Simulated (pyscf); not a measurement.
H₂N–SiH(OH)–OH + ammonia (NH₃) → HO–SiH₂–OH + H₂N–NH₂, a four-centre exchange (singlet surface; N–Si, H–N broken, H–Si, N–N formed). Optimised with ωB97X-D3(BJ)/def2-SVP in PySCF. Energies in eV from the separated reactants.

Small-basis levels: PySCF, no dispersion term, spherical d functions. AM1 to PM7: differences of heats of formation from MOPAC, which are fitted to 298 K values and so differ in kind from electronic energies by zero-point and thermal terms. Cost: rough CPU time at the saddle relative to B3LYP/6-31G*, from one job on a shared machine.

```tsv
level	barrier	reaction energy	cost
HF/3-21G	7.19	+2.80	0.05
HF/6-31G*	7.49	+2.34	0.09
MP2/6-31G*	6.38	+2.49	0.10
B3LYP/6-31G*	___	+2.23	1
B3LYP/6-311+G**	6.02	+2.42	2
PBE/def2-SVP	5.04	+2.21	2
PM3	5.63	+2.10	–
ωB97M-D3(BJ)/def2-TZVP	___	+2.56	–
```

**Question.** Some entries are withheld; supply them.

**Answer.** 
- B3LYP/6-31G*, barrier: 5.65
- ωB97M-D3(BJ)/def2-TZVP, barrier: 6.15

Against the last row the barrier runs from -1.11 (PBE/def2-SVP) to +1.34 eV (HF/6-31G*). ωB97M-D3(BJ)/def2-TZVP has limits of its own. On the reactant side the descent ends in a complex (not fully relaxed), 0.19 eV under the separated species and 6.44 eV under the saddle at ωB97X-D3(BJ)/def2-TZVP. On the product side the descent ends in an adduct with a N–Si contact, 0.30 eV under the separated species and 4.04 eV under the saddle at ωB97X-D3(BJ)/def2-TZVP. What is counted as broken (N–Si) persists as a longer contact in the product adduct; parting that adduct is a step of its own. At ωB97X-D3(BJ)/def2-TZVP the barrier from the zero used here is 6.25 eV. From the product side, NH₂• + NH₂• + HO–SiH₂–OH lies, by one bond made or cut, 0.38 eV under this saddle at ωB97M-D3(BJ)/def2-TZVP. The same reactants have a lower exit, to NH₂• + H• + H₂N–SiH(OH)–OH (no saddle counted: cutting one bond costs +4.96 eV at ωB97M-D3(BJ)/def2-TZVP, against +6.15 eV here). One saddle was located; it need not be the lowest between these sides. One closed-shell reference is unstable to symmetry breaking; treat the single-reference values with care.
